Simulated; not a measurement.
**Eu: restoring forces**

Aim: deform Eu (atom 2 (Eu) moved by (0.017, 0.017, 0.017) Å) and compute stress, forces and field gradients with LAPW, PAW and all-electron datasets made for the crystal.

Computed with an electronic-structure code (DFT PBE, scalar-relativistic, unless a step's input says otherwise).

1 further run of the same task is left out (set aside as unsound or not needed).

## Step 1: Starting point

The structure is cubic, space group Fd-3m (No. 227). The conventional cell has a = 8.294 Å, b = 8.294 Å, c = 8.294 Å, α = 90.00°, β = 90.00°, γ = 90.00°. Around Eu (site symmetry -43m) lie 4 Eu at 3.59 Å.

As a file:

```cif
data_structure
_symmetry_space_group_name_H-M 'Fd-3m:1'
_symmetry_Int_Tables_number 227
_cell_length_a 8.2938
_cell_length_b 8.2938
_cell_length_c 8.2938
_cell_angle_alpha 90.000
_cell_angle_beta 90.000
_cell_angle_gamma 90.000
_cell_volume 570.50
loop_
_atom_site_label
_atom_site_type_symbol
_atom_site_symmetry_multiplicity
_atom_site_Wyckoff_symbol
_atom_site_fract_x
_atom_site_fract_y
_atom_site_fract_z
_atom_site_occupancy
Eu1 Eu 8 b 0.00000 0.00000 0.50000 1
```

The file gives the conventional cell by its symmetry; the runs use the cell typed in the input.

Atoms are numbered in the order of the input: Eu1, Eu2.

## Step 2: The deformed structure

Space group Fd-3m before, R-3m after.

## Step 3: Full-potential LAPW

Input file input.yaml:

```yaml
crystal:
  lattice:
    - [0.0, 4.1468957738, 4.1468957738]
    - [4.1468957738, 0.0, 4.1468957738]
    - [4.1468957738, 4.1468957738, 0.0]
  atoms:
    - { symbol: Eu, position: [0.0, 0.0, 0.0], spin: 7.0 }
    - { symbol: Eu, position: [0.2520884296, 0.2520884296, 0.2520884296], spin: 7.0 }
magnetization:
  spin_polarized: true
kpoints:
  mp_grid: { grid: [10, 10, 10] }
scf:
  occupations: { method: fermi_dirac, width: 0.05 }
hamiltonian:
  xc: pbe
  pseudopotentials: { kind: all_electron, lapw: { basis_error: 0.00025 } }
output:
  forces: true
  stress: true
  eigenvalues: true
```

The program printed, cut to the lines that bear on the results:

```text
LAPW: plane waves up to 7.458 Å⁻¹, error target 2.5e-4 eV per atom; small_component_spin mean_spin; Eu in spheres of 1.791 Å, 33 of its electrons in bands, Dirac shells []
[...]
Pseudopotentials: kind: all_electron
Pseudopotential: Eu, LAPW, valence charge 33, Koelling and Harmon's equation, gaussian nucleus
Functional definition: PBE
[...]
Crystal: 2 atoms, lattice volume = 142.626 Å³
Basis set: ecut = 211.94329480501935 eV, 965 PW (Γ), exchange–correlation at level 2
Bands: 48, of which v1, the nominal top of the filled ones, is band 33 counted from 1 (32 counted from 0)
Symmetry: 12 space group operations
Space group: R-3m (ITA 166), of the structure as read, at distance tolerance 5.2e-5 Å
Magnetic group: BNS 166.97 (UNI 1327), of the structure as read, at distance tolerance 5.2e-5 Å
k-points: 116 of 1000
[...]
Starting moments: Σ|m| = 14 μB on 2 of 2 sites
[...]
SCF iter   1: F=—  HF=-590140.099505 eV  |F-HF|=—  |Δ(HF+E_count)|=         —  Δρ=4.73e-3 (↑4.73e-3 ↓4.40e-3)  dr2=1.74e-2  dr2_m=2.42e-2  M=15.049 μB ∫|m|=15.049 μB  β_m=0.30  ethr=2.64e-5  ⟨swp⟩=3.0  Hψ=71034  notcnv=0
[...]
the basis was enlarged: its passes take 1.3 MiB over the memory plan, 2 of 2 planned eigensolver slots
[...]
SCF iter  12: F=-590140.363573 eV  HF=-590140.363573 eV  |F-HF|=1.63e-9  |Δ(HF+E_count)|=   9.31e-9  Δρ=1.83e-7 (↑1.83e-7 ↓4.23e-8)  dr2=6.23e-11  dr2_m=1.32e-11  M=16.072 μB ∫|m|=16.072 μB  ethr=8.52e-12 (applied; sched 1.00e-12)  ⟨swp⟩=3.0  Hψ=32960  notcnv=0
[...]
SCF converged after 12 iterations
Magnetization: 16.0719 μB (41.0360 up, 24.9640 down)
Absolute magnetization: 16.0719 μB (∫|ρ↑−ρ↓|)
Spin contamination: 0.0070 ħ² per cell (⟨S²⟩ above its minimum at these occupations)
Per-site moments (μB) at R_I (Å): [(7.4416447973766005, 1.790714222536979), (7.4416447973766005, 1.790714222536979)]
Free energy (F): -590140.363573 eV
[...]
E sigma→0 (E₀):  -590140.350185 eV
Entropy (-TS):   -0.026775 eV (-13.388 meV/atom)
Fermi energy:    5.413062 eV
[...]
--- Forces (eV/Å), atoms counted from 1 ---
  atom   1  Eu     0.01017822     0.01017822     0.01017822
  atom   2  Eu    -0.01017822    -0.01017822    -0.01017822
[...]
--- Stress (GPa, compression-positive) ---
        0.020140      -0.070256      -0.070256
       -0.070256       0.020140      -0.070256
       -0.070256      -0.070256       0.020140
  P = ⅓ Tr σ = 0.0201 GPa (0.201 kbar)
--- Band table (eV; the first three rows and the last of 232) ---
[...]
```

It took 2.2 min on 1 thread, shared host.

This run gives: pressure 0.02 GPa; no gap; largest force 0.018 eV/Å; spin moments Eu1 7.44 μB.

## Step 4: PAW with frozen cores

Changes to input.yaml since step 3:

```diff
@@ -16,3 +16,3 @@
   xc: pbe
-  pseudopotentials: { kind: all_electron, lapw: { basis_error: 0.00025 } }
+  pseudopotentials: { kind: paw }
 output:
@@ -21 +21,2 @@
   eigenvalues: true
+  efg: { contact_densities: true }
```

The program printed:

```text
band count auto-derived: 30 (N_el = 34.0; filled up to band 17; 29 by the electrons, moments and atoms)
Eu: output.efg is read without spin–orbit coupling, which moves field gradients at and beside such atoms by some per cent and up to a factor of two; PAW files take it under magnetization.noncollinear and magnetization.spin_orbit
Engine: dft
Pseudopotentials: kind: paw
Pseudopotential: Eu, paw, valence charge 17, recommended cutoff 420 eV (normal)
[... 1 set-up line as earlier in the session ...]
  parameter kappa = 0.804
  parameter beta = 0.06672455060314922
  exchange = pbe_x(kappa = kappa, mu = beta*pi^2/3)
  correlation = pbe_c(beta = beta)
Crystal: 2 atoms, lattice volume = 142.626 Å³
Basis set: ecut = 420 eV, 2741 PW (Γ), exchange–correlation on 80×80×80 points (8 copies of the dense FFT grid, shifted against one another)
Bands: 30, of which v1, the nominal top of the filled ones, is band 17 counted from 1 (16 counted from 0)
[... 2 set-up lines as earlier in the session ...]
Magnetic group: BNS 166.97 (UNI 1327), of the structure as read, at distance tolerance 5.2e-5 Å
k-points: 116 of 1000
Non-local potential: Eu, projectors of the file, l = 0: 3, l = 1: 2, l = 2: 2, l = 3: 3
PAW form: soft (Blöchl's): semilocal exchange-correlation on the pseudo side does not see the compensation charge
PAW one-centre angular grid: Eu, 590 points (default); XC on 64 Gauss nodes
Initial density: superposition of atomic densities (chi_scale 0.1, normalization cell)
Starting moments: Σ|m| = 14 μB on 2 of 2 sites
Initial wavefunctions: pseudopotential atomic-orbital guess
Functional: x = pbe(κ = 0.804, μ = 0.2195149727645171), c = pbe(β = 0.06672455060314922)
SCF iter   1: F=—  HF=-17527.802246 eV  |F-HF|=—  |Δ(HF+E_count)|=         —  Δρ=4.52e-2 (↑4.52e-2 ↓1.59e-2)  dr2=1.69e0  dr2_m=1.13e0  M=15.705 μB ∫|m|=15.705 μB  β_m=0.30  ethr=3.10e-3  ⟨swp⟩=4.3  Hψ=23060  notcnv=0
Mixer restart at iter 1: flushing history
preconditioner: auto → Kerker (q_TF=auto, 2.148 Å⁻¹)  [metal: Δε(μ)=0.003 eV  Ē_g=3.264 eV  σ=0.050 eV  W_gap=0.02  n_scr=26 (ndim 8)  ℏωp=13.2 eV  f_vac=0.081  D(μ)=11.20/eV (n_scr^D=136)]
spin=Collinear: Kerker preconditioning applied to the charge; magnetization (m = ρ↑ − ρ↓) channel mixes plain (no charge-response kernel on spin).
SCF iter   2: F=—  HF=-17528.661361 eV  |F-HF|=—  |Δ(HF+E_count)|=   8.59e-1  Δρ=2.73e-2 (↑2.73e-2 ↓1.14e-2)  dr2=6.37e-1  dr2_m=4.54e-1  M=15.818 μB ∫|m|=15.818 μB  β_m=0.46  ethr=3.10e-3  ⟨swp⟩=3.5  Hψ=16652  notcnv=0  defer=127
SCF iter   3: F=—  HF=-17529.834778 eV  |F-HF|=—  |Δ(HF+E_count)|=    1.17e0  Δρ=1.46e-2 (↑1.46e-2 ↓4.20e-3)  dr2=2.85e-1  dr2_m=1.00e-1  M=16.025 μB ∫|m|=16.025 μB  β_m=0.68  ethr=1.87e-3  ⟨swp⟩=3.9  Hψ=17008  notcnv=0  defer=134
SCF iter   4: F=—  HF=-17530.640498 eV  |F-HF|=—  |Δ(HF+E_count)|=   8.06e-1  Δρ=3.59e-3 (↑3.59e-3 ↓3.12e-3)  dr2=3.81e-2  dr2_m=7.22e-3  M=16.128 μB ∫|m|=16.128 μB  β_m=0.84  ethr=8.39e-4  ⟨swp⟩=3.6  Hψ=22191  notcnv=0  defer=307
SCF iter   5: F=—  HF=-17530.713094 eV  |F-HF|=—  |Δ(HF+E_count)|=   7.26e-2  Δρ=7.58e-4 (↑7.58e-4 ↓4.98e-4)  dr2=1.23e-3  dr2_m=2.58e-4  M=16.066 μB ∫|m|=16.066 μB  β_m=0.92  ethr=1.12e-4  ⟨swp⟩=3.9  Hψ=18246  notcnv=0  defer=307
SCF iter   6: F=—  HF=-17530.714825 eV  |F-HF|=—  |Δ(HF+E_count)|=   1.73e-3  Δρ=3.10e-4 (↑3.10e-4 ↓1.61e-4)  dr2=2.48e-4  dr2_m=2.96e-5  M=16.072 μB ∫|m|=16.072 μB  β_m=0.96  ethr=3.61e-6  ⟨swp⟩=2.5  Hψ=10173  notcnv=0  defer=307
SCF iter   7: F=—  HF=-17530.715208 eV  |F-HF|=—  |Δ(HF+E_count)|=   3.84e-4  Δρ=1.01e-4 (↑1.01e-4 ↓2.97e-5)  dr2=1.64e-5  dr2_m=2.79e-6  M=16.072 μB ∫|m|=16.072 μB  β_m=0.98  ethr=7.30e-7  ⟨swp⟩=2.0  Hψ=11417  notcnv=0  defer=307
SCF iter   8: F=—  HF=-17530.708263 eV  |F-HF|=—  |Δ(HF+E_count)|=   6.95e-3  Δρ=8.78e-5 (↑8.78e-5 ↓1.63e-5)  dr2=1.22e-5  dr2_m=2.70e-6  M=16.072 μB ∫|m|=16.072 μB  β_m=0.94  ethr=4.82e-8  ⟨swp⟩=2.2  Hψ=11766  notcnv=0  defer=307
SCF iter   9: F=—  HF=-17530.708280 eV  |F-HF|=—  |Δ(HF+E_count)|=   1.64e-5  Δρ=1.80e-5 (↑1.80e-5 ↓6.63e-6)  dr2=1.13e-6  dr2_m=1.07e-7  M=16.072 μB ∫|m|=16.072 μB  β_m=0.97  ethr=3.60e-8  ⟨swp⟩=2.0  Hψ=10538  notcnv=0  defer=307
SCF iter  10: F=—  HF=-17530.708281 eV  |F-HF|=—  |Δ(HF+E_count)|=   8.39e-7  Δρ=1.00e-5 (↑1.00e-5 ↓2.69e-6)  dr2=1.52e-7  dr2_m=3.49e-8  M=16.072 μB ∫|m|=16.072 μB  β_m=0.99  ethr=3.31e-9  ⟨swp⟩=2.1  Hψ=10835  notcnv=0  defer=307
SCF iter  11: F=—  HF=-17530.708281 eV  |F-HF|=—  |Δ(HF+E_count)|=   7.09e-8  Δρ=2.72e-6 (↑2.72e-6 ↓1.54e-6)  dr2=2.66e-8  dr2_m=3.82e-9  M=16.072 μB ∫|m|=16.072 μB  β_m=0.99  ethr=4.48e-10  ⟨swp⟩=2.5  Hψ=10055  notcnv=0  defer=307
SCF iter  12: F=-17530.708281 eV  HF=-17530.708281 eV  |F-HF|=2.34e-8  |Δ(HF+E_count)|=   4.28e-8  Δρ=5.36e-6 (↑5.36e-6 ↓5.31e-7)  dr2=3.38e-8  dr2_m=9.27e-9  M=16.072 μB ∫|m|=16.072 μB  ethr=7.83e-11  ⟨swp⟩=6.8  Hψ=26056  notcnv=0
SCF 1 converged in 12 iterations: F = -17530.708281 eV  dr2 = 3.38e-8
the search or the solves at the SCF's close seem to have found levels that the self-consistency loop had missed (the run counts 1). By its estimate they hold under 1e-12 electrons; where the run keeps them, the occupations were computed again with them
SCF converged after 12 iterations
Magnetization: 16.0722 μB (25.0361 up, 8.9639 down)
Absolute magnetization: 16.0722 μB (∫|ρ↑−ρ↓|, with the PAW one-centre terms)
Spin contamination: 0.0069 ħ² per cell (⟨S²⟩ above its minimum at these occupations)
Per-site moments (μB) at R_I (Å): [(7.298541538844042, 1.4773392556070886), (7.298541538844043, 1.4773392556070886)]
Free energy (F): -17530.708281 eV
Harris-Foulkes:  -17530.708281 eV  (|F-HF|=2.34e-8)
Internal energy: -17530.681405 eV  (E = F + TS)
E sigma→0 (E₀):  -17530.694843 eV
Entropy (-TS):   -0.026876 eV (-13.438 meV/atom)
Fermi energy:    4.366302 eV
--- Per-component energies (eV) ---
  E_band       = -263.415446
  E_kinetic    = 694.921471
  E_local      = -5636.431012  (includes V_loc(G=0)·N_el)
  E_nonlocal   = 959.415658
  E_hartree    = 2285.269922
  E_xc         = -348.656605
  E_vxc        = -398.167824  (∫ρ·V_xc dr)
  E_paw        = -12782.371604  (= ΣΔE_a)
  E_vpaw       = -453.680986  (= ΣTr[D̂ρ^β])
  E_aug_tail   = -0.000000  (compensation charges beyond the density's cutoff)
  E_ewald      = -2702.829234
  E_smearing   = -0.026876  (= −TS)
  E_closure    = 0.000000  (closes the sum)
  Σ components = -17530.708281   (vs F -17530.708281, Δ=0.00e0)
--- Forces (eV/Å), atoms counted from 1 ---
  atom   1  Eu     0.01007331     0.01007331     0.01007331
  atom   2  Eu    -0.01007331    -0.01007331    -0.01007331
  max |Σ_I F_I| component: 1.73e-18 eV/Å
--- Stress (GPa, compression-positive) ---
       -0.001561      -0.069767      -0.069767
       -0.069767      -0.001561      -0.069767
       -0.069767      -0.069767      -0.001561
  P = ⅓ Tr σ = -0.0016 GPa (-0.016 kbar)
--- PAW observables at the nuclei: V_zz in 10²¹ V/m², potentials from the cell's mean, atoms counted from 1 ---
  atom   1  Eu V_zz =    -0.171001   η = 0.0000   by run symmetry: allowed
            electrostatic potential = -11489.483595 V   contact ρ = 3677827.982535 e/Å³   contact ρ_s (e/Å³): all electrons +20.262267, valence +80.974196
  atom   2  Eu V_zz =    -0.171001   η = 0.0000   by run symmetry: allowed
            electrostatic potential = -11489.483595 V   contact ρ = 3677827.982535 e/Å³   contact ρ_s (e/Å³): all electrons +20.262267, valence +80.974196
--- Band table (eV; the first three rows and the last of 232) ---
  k-point 0 ↑: bands = ["-37.7396", "-37.6762", "-16.6804", "-16.6804", "-16.6590", "-16.4184", "-16.4056", "-16.4056", "0.9207", "3.5348", "3.5739", "3.5799", "3.5799", "3.5986", "3.5986", "3.6004", "3.6729", "3.6757", "3.6757", "3.7138", "3.7181", "3.7181", "3.7186", "4.5509", "4.5509", "4.7012", "4.7262", "4.7262", "5.7811", "5.7811"]
  k-point 1 ↑: bands = ["-37.7384", "-37.6774", "-16.6832", "-16.6797", "-16.6616", "-16.4160", "-16.4065", "-16.4026", "1.0011", "3.5333", "3.5703", "3.5752", "3.5799", "3.5959", "3.6046", "3.6069", "3.6682", "3.6709", "3.6725", "3.7123", "3.7128", "3.7132", "3.7179", "4.4747", "4.4772", "4.6906", "4.8293", "4.8472", "5.5899", "5.7771"]
  k-point 2 ↑: bands = ["-37.7351", "-37.6808", "-16.6905", "-16.6788", "-16.6673", "-16.4138", "-16.4050", "-16.3952", "1.2346", "3.5282", "3.5650", "3.5690", "3.5807", "3.5876", "3.6138", "3.6163", "3.6555", "3.6573", "3.6632", "3.7020", "3.7034", "3.7096", "3.7172", "4.4173", "4.4175", "4.5975", "4.9847", "4.9988", "5.1455", "5.8139"]
  k-point 115 ↓: bands = ["-34.4752", "-34.4319", "-14.2181", "-14.2181", "-14.1667", "-13.8892", "-13.8321", "-13.8321", "3.3988", "4.6287", "5.6200", "5.6200", "5.8227", "6.2036", "6.2036", "7.4718", "7.4718", "7.8438", "8.1029", "8.1029", "8.2128", "8.2468", "8.3438", "8.3438", "8.4312", "8.4312", "8.4463", "8.4958", "8.5354", "8.6723"]
```

Run time: 45 s. Hardware: 1 thread, shared host.

This run gives: pressure 0.00 GPa; no gap; largest force 0.017 eV/Å; spin moments Eu1 7.30 μB.

(Continued in part 2 of 2.)
